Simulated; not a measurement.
in.yaml

```yaml
crystal:
  periodic: [false, false, false]
  atoms:
    - {symbol: B, position_ang: [0.000000, 0.000000, 0.115089]}
    - {symbol: B, position_ang: [0.000000, 0.000000, -1.407623]}
    - {symbol: H, position_ang: [0.000000, 0.000000, 1.292533]}
basis:
  gaussian: {orbitals: 6-31G}
magnetization: {spin_polarized: false, initial_magnetization: 1}
correlation: {method: fic_mrcisd_q, electrons: outside_noble_gas, active_space: {window: {electrons: 7, orbitals: 9}, shells: [{species: B, l: s, shell: 2}, {species: B, l: p, shell: 2}, {species: H, l: s, shell: 1}]}}
```

```sh
$ dft run in.yaml --threads 1 --pin off --events-out ev --progress --plain --max-ram 2393MiB
```

**Question.** Roughly how long does this take on 1 thread of Arm Neoverse V1, shared host, and how much host memory?

**Answer.** 6.5 s wall and 0.32 GiB.

```
436 factors; integrals over basis functions are off by at most 1.5e-7 eV
mean field evaluation 1: about -1351.2864 eV, gradient 1.1e1 eV
mean field evaluation 2: about -1351.2883 eV, gradient 1.1e1 eV
mean field evaluation 4: about -1352.0998 eV, gradient 1.2e0 eV
mean field evaluation 8: about -1352.1251 eV, gradient 8.8e-5 eV
mean field evaluation 16: about -1350.6164 eV, gradient 8.4e-2 eV
mean field evaluation 32: about -1350.3272 eV, gradient 6.5e0 eV
mean field evaluation 64: about -1352.1251 eV, gradient 1.8e-6 eV
mean field evaluation 96: about -1352.5798 eV, gradient 1.0e-1 eV
mean field -1352.57991334 eV, -49.7063950037 hartree, gradient 2.0e-6 eV, S^2 0.750000; 7 other end points of the search recorded, 0 dependent functions left out
reference -1352.57991334 eV, -49.7063950037 hartree; 6, 5 occupied and 14, 15 virtual orbitals, 436 factors
state -1354.96401374 eV, -49.7940090772 hartree
contracted CI cycle   1: correlation 0.00000000 eV, 0.0000000000 hartree, residual 5.59e0 eV
contracted CI cycle   2: correlation -0.66065140 eV, -0.0242784911 hartree, residual 1.27e0 eV
contracted CI cycle   3: correlation -0.69084629 eV, -0.0253881329 hartree, residual 2.48e-1 eV
contracted CI cycle   4: correlation -0.69209443 eV, -0.0254340013 hartree, residual 5.61e-2 eV
contracted CI cycle   5: correlation -0.69214905 eV, -0.0254360083 hartree, residual 1.25e-2 eV
contracted CI cycle   6: correlation -0.69215178 eV, -0.0254361087 hartree, residual 2.90e-3 eV
contracted CI cycle   7: correlation -0.69215191 eV, -0.0254361137 hartree, residual 7.18e-4 eV
contracted CI cycle   1: correlation 0.00000000 eV, 0.0000000000 hartree, residual 5.59e0 eV
contracted CI cycle   2: correlation -0.66065140 eV, -0.0242784911 hartree, residual 1.27e0 eV
contracted CI cycle   3: correlation -0.69084629 eV, -0.0253881329 hartree, residual 2.48e-1 eV
contracted CI cycle   4: correlation -0.69209443 eV, -0.0254340013 hartree, residual 5.61e-2 eV
contracted CI cycle   5: correlation -0.69214905 eV, -0.0254360083 hartree, residual 1.25e-2 eV
contracted CI cycle   6: correlation -0.69215178 eV, -0.0254361087 hartree, residual 2.90e-3 eV
contracted CI cycle   7: correlation -0.69215191 eV, -0.0254361137 hartree, residual 7.18e-4 eV
state -1354.96401374 eV, -49.7940090772 hartree; corrected -1355.66774257 eV, -49.8198706347 hartree
Total energy: -1355.66774257 eV, -49.8198706347 hartree
Checks for a lower state left out: starts, orbital_swaps
```

Natural occupations: 1.9753 1.9708 0.9984 0.9555 0.9555 0.0544 0.0544 0.0240 0.0117.

For the same geometry and basis full CI lies 4.4 meV lower.
